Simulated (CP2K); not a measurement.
# GFN2-xTB run of C3H4ClO (SMILES C=C(Cl)[CH]O)

Aim: the vertical ionisation energy of C3H4ClO at GFN2-xTB, from 2 runs. 

The results are computed with CP2K 2026.2.

1 further run of the same task is left out (set aside as unsound or not needed).

## Step 1: Starting point

C3H4ClO has 9 atoms, charge 0, and is taken as a doublet. SMILES: `C=C(Cl)[CH]O`. The coordinates come from a GFN2-xTB relaxation. This is one conformer, not always the lowest.

Bond lengths: C1–C2 1.364 Å, C2–Cl3 1.741 Å, C2–C4 1.387 Å, C4–O5 1.359 Å, C1–H6 1.072 Å, C1–H7 1.073 Å, C4–H8 1.078 Å, O5–H9 0.963 Å. Angles: C1–C2–Cl3 119.1°, C1–C2–C4 126.4°, Cl3–C2–C4 114.4°, C2–C4–O5 120.1°, C2–C1–H6 121.7°, C2–C1–H7 119.1°, C2–C4–H8 121.0°, O5–C4–H8 118.8°, C4–O5–H9 110.4°, H6–C1–H7 119.2°.

## Step 2: Energy and forces at GFN2-xTB

molecule.pdb

```
HETATM    1 C    MOL A   1      -0.304   0.814   1.204  1.00  0.00           C
HETATM    2 C    MOL A   1       0.169   0.646  -0.064  1.00  0.00           C
HETATM    3 Cl   MOL A   1       0.814   2.020  -0.917  1.00  0.00          CL
HETATM    4 C    MOL A   1       0.197  -0.540  -0.782  1.00  0.00           C
HETATM    5 O    MOL A   1      -0.279  -1.685  -0.227  1.00  0.00           O
HETATM    6 H    MOL A   1      -0.289   1.770   1.689  1.00  0.00           H
HETATM    7 H    MOL A   1      -0.701  -0.034   1.729  1.00  0.00           H
HETATM    8 H    MOL A   1       0.592  -0.573  -1.785  1.00  0.00           H
HETATM    9 H    MOL A   1      -0.199  -2.417  -0.848  1.00  0.00           H
END
```

mol.inp

```
&GLOBAL
  PROJECT mol
  RUN_TYPE ENERGY_FORCE
  PRINT_LEVEL MEDIUM
&END

&FORCE_EVAL
  METHOD QS
  &DFT
    CHARGE 0
    MULTIPLICITY 2
    UNRESTRICTED_KOHN_SHAM T
    &QS
      METHOD XTB
      EPS_DEFAULT 1.0E-10
      &XTB
        GFN_TYPE TBLITE
        &TBLITE
          METHOD GFN2
        &END
        CHECK_ATOMIC_CHARGES F
      &END
    &END
    &POISSON
      PERIODIC NONE
      POISSON_SOLVER ANALYTIC
    &END
    &SCF
      SCF_GUESS ATOMIC
      EPS_SCF 1.0E-06
      MAX_SCF 150
      ADDED_MOS 4
      &DIAGONALIZATION
        ALGORITHM STANDARD
      &END
      &MIXING
        METHOD DIRECT_P_MIXING
        ALPHA 0.4
      &END
      &SMEAR ON
        METHOD FERMI_DIRAC
        ELECTRONIC_TEMPERATURE [K] 300
      &END
    &END
    &PRINT
      &MOMENTS
        PERIODIC F
        REFERENCE COM
        MAX_MOMENT 1
      &END
      &MO ON
        ENERGIES T
        OCCUPATION_NUMBERS T
        NDIGITS 6
        &EACH
          QS_SCF 0
        &END
        ADD_LAST NUMERIC
      &END
      &HIRSHFELD OFF
      &END
    &END
  &END
  &SUBSYS
    &CELL
      ABC [angstrom] 13.5 16.4 15.5
      PERIODIC NONE
    &END
    &TOPOLOGY
      COORD_FILE_NAME molecule.pdb
      COORD_FILE_FORMAT PDB
      CONN_FILE_FORMAT OFF
      &CENTER_COORDINATES
      &END
    &END
  &END
  &PRINT
    &FORCES ON
    &END
  &END
&END
```

The run is started by

```console
$ OMP_NUM_THREADS=1 cp2k.psmp -i mol.inp > mol.out 2>&1
```

Output:

```text
CP2K| version string:                                       CP2K version 2026.2
[...]
 GLOBAL| Method name                                                        CP2K
[...]
 GLOBAL| Run type                                                   ENERGY_FORCE
[...]
                             - Atoms:                                          9
[...]
                             - Spherical basis functions:                     29
[...]
 Number of electrons:                                                         15
[...]
  *** SCF run converged in    17 steps ***
[...]
  Fermi energy:                                                -0.32389837430977
[...]
 TB_DIPOLE| Moment [Debye]         -0.49069734      -2.56812470      -0.21628495
 TB_DIPOLE| Derivative [a.u.]       0.00000000       0.00000000       0.00000000
[...]
 ENERGY| Total FORCE_EVAL ( QS ) energy [hartree]            -16.998678329909033
 FORCES| Atomic forces [hartree/bohr]
 FORCES|   Atom     x               y               z               |f|
 FORCES|      1 -2.10725403E-04  4.66592261E-05  6.18012718E-04   6.54615916E-04
 FORCES|      2  4.89546638E-04 -1.05811325E-03 -1.72045928E-03   2.07827807E-03
 FORCES|      3 -1.23867460E-05  1.21358236E-04  1.27262333E-04   1.76286568E-04
 FORCES|      4 -1.37149914E-04  1.14691220E-03  6.77840456E-04   1.33928540E-03
 FORCES|      5 -1.81350793E-04 -7.15648236E-04 -4.27890753E-07   7.38268712E-04
 FORCES|      6 -2.65869030E-05  1.50180950E-04  1.37252274E-04   2.05181305E-04
 FORCES|      7 -7.16713925E-05 -8.33594918E-05  1.06867924E-04   1.53317796E-04
 FORCES|      8  1.30168056E-04  7.96569702E-05 -2.23621116E-04   2.70731157E-04
 FORCES|      9  2.01564574E-05  3.12353403E-04  2.77272587E-04   4.18151909E-04
 FORCES| Sum     6.26126755E-18  7.70867745E-17  7.61652026E-17
 FORCES| Total atomic force                                       1.08548203E-16
[...]
```

Wall time 1.4 s (1 thread of Intel Xeon Platinum 8259CL at 2.50GHz (Skylake/Cascade Lake), shared host); peak memory 0.19 GiB.

## Step 3: The singlet cation at the same level

molecule.pdb is that of step 2.

calc.inp

```
&GLOBAL
  PROJECT calc
  RUN_TYPE ENERGY_FORCE
  PRINT_LEVEL MEDIUM
&END GLOBAL
&FORCE_EVAL
  METHOD QS
  &DFT
    CHARGE 1
    &QS
      METHOD XTB
      EPS_DEFAULT 1.0E-10
      &XTB
        GFN_TYPE TBLITE
        &TBLITE
          METHOD GFN2
        &END TBLITE
        CHECK_ATOMIC_CHARGES F
      &END XTB
    &END QS
    &POISSON
      PERIODIC NONE
      POISSON_SOLVER ANALYTIC
    &END POISSON
    &SCF
      SCF_GUESS ATOMIC
      EPS_SCF 1.0E-06
      MAX_SCF 150
      ADDED_MOS 4
      &DIAGONALIZATION
        ALGORITHM STANDARD
      &END DIAGONALIZATION
      &MIXING
        METHOD DIRECT_P_MIXING
        ALPHA 0.4
      &END MIXING
      &SMEAR ON
        METHOD FERMI_DIRAC
        ELECTRONIC_TEMPERATURE [K] 300
      &END SMEAR
    &END SCF
    &PRINT
      &MOMENTS
        PERIODIC F
        REFERENCE COM
        MAX_MOMENT 1
      &END MOMENTS
      &MO ON
        ENERGIES T
        OCCUPATION_NUMBERS T
        NDIGITS 6
        &EACH
          QS_SCF 0
        &END EACH
        ADD_LAST NUMERIC
      &END MO
      &HIRSHFELD OFF
      &END HIRSHFELD
    &END PRINT
  &END DFT
  &SUBSYS
    &CELL
      ABC 13.5 16.4 15.5
      PERIODIC NONE
    &END CELL
    &TOPOLOGY
      COORD_FILE_NAME molecule.pdb
      COORD_FILE_FORMAT PDB
      CONN_FILE_FORMAT OFF
      &CENTER_COORDINATES
      &END CENTER_COORDINATES
    &END TOPOLOGY
  &END SUBSYS
  &PRINT
    &FORCES ON
    &END FORCES
  &END PRINT
&END FORCE_EVAL
```

The run is started by

```console
$ OMP_NUM_THREADS=1 cp2k.psmp calc.inp > calc.out
```

Output:

```text
CP2K| version string:                                       CP2K version 2026.2
[...]
 GLOBAL| Method name                                                        CP2K
[...]
 GLOBAL| Run type                                                   ENERGY_FORCE
[...]
                             - Atoms:                                          9
[...]
                             - Spherical basis functions:                     29
[...]
 Number of electrons:                                                         28
[...]
  *** SCF run converged in    22 steps ***
[...]
  Fermi energy:                                                -0.59510017452235
[...]
 TB_DIPOLE| Moment [Debye]         -1.57694672      -5.18271689       1.04668634
 TB_DIPOLE| Derivative [a.u.]       0.00000000       0.00000000       0.00000000
[...]
 ENERGY| Total FORCE_EVAL ( QS ) energy [hartree]            -16.539288442608846
 FORCES| Atomic forces [hartree/bohr]
 FORCES|   Atom     x               y               z               |f|
 FORCES|      1 -8.42992677E-04 -9.19486341E-03 -2.83967695E-03   9.66022334E-03
 FORCES|      2  6.45896004E-03  2.89954233E-02  2.45001524E-04   2.97071163E-02
 FORCES|      3  2.99927847E-04 -6.15951049E-04 -1.10614963E-03   1.30112237E-03
 FORCES|      4 -2.95419687E-02 -7.27513068E-02  3.31986681E-02   8.52504083E-02
 FORCES|      5  2.56526464E-02  6.39242527E-02 -2.91120197E-02   7.47788609E-02
 FORCES|      6  7.69566277E-05  4.29874956E-03  2.09506452E-03   4.78272573E-03
 FORCES|      7 -2.82472520E-03 -3.76994860E-03  4.94482234E-03   6.82955729E-03
 FORCES|      8  2.31934985E-03  1.25425832E-03 -5.10246664E-03   5.74349314E-03
 FORCES|      9 -1.59815418E-03 -1.21406139E-02 -2.32324351E-03   1.24637901E-02
 FORCES| Sum    -5.65953534E-17  1.76941795E-16 -2.77555756E-17
 FORCES| Total atomic force                                       1.87834514E-16
[...]
```

It took 1.4 s on 1 thread of Intel Xeon Platinum 8259CL at 2.50GHz (Skylake/Cascade Lake), shared host; peak memory 0.19 GiB.

## Step 4: What came out

At GFN2-xTB:

| quantity | value |
| --- | --- |
| doublet C3H4ClO: total energy | -16.99868 Eh |
| doublet C3H4ClO: dipole moment (from atomic charges alone) | 2.62 D |
| doublet C3H4ClO: HOMO energy (highest over α and β) | -9.12 eV |
| doublet C3H4ClO: LUMO energy (lowest over α and β) | -8.50 eV |
| doublet C3H4ClO: largest force on an atom | 0.107 eV/Å |
| singlet cation: total energy | -16.53929 Eh |
| singlet cation: HOMO energy | -16.51 eV |
| singlet cation: LUMO energy | -15.88 eV |
| singlet cation: HOMO–LUMO gap | 0.62 eV |
| singlet cation: largest force on an atom | 4.384 eV/Å |
| vertical ionisation energy (to the singlet cation) | 12.501 eV |

In words: Removing an electron at fixed nuclei costs 12.50 eV (1206 kJ/mol). Only the singlet of the ionised species was computed; a triplet could lie lower. xTB total energies overstate such differences by several eV unless an empirical shift is taken off; none is applied here. The dipole (doublet C3H4ClO) comes from point charges on the atoms alone, without atomic dipoles, so it is partial.
